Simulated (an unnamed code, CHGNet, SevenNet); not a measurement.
# Chalcopyrite AgInSe2: properties by level of theory

```
level (code)     lattice constant a (Å)  c axis length (Å)
---------------  ----------------------  -----------------
CHGNet-r²SCAN                     6.172             11.778
SevenNet-0                        6.218             12.040
SevenNet-l3i5                     6.212             12.042
LDA (unnamed code)                      5.983             11.776
PBE (unnamed code)                      6.194             12.071
r²SCAN (unnamed code)                   6.153             11.866
```

Caveats: the relaxation could not lower the start's symmetry, so the cell can be a saddle point above a distorted one (CHGNet-r²SCAN, SevenNet-0, SevenNet-l3i5, PBE). The unnamed code's density-functional and Hartree–Fock values are scalar-relativistic unless marked +SOC, with PAW data made under PBE.

Computed values are for the static lattice.

The unnamed code is a quantum-chemistry and plane-wave program.
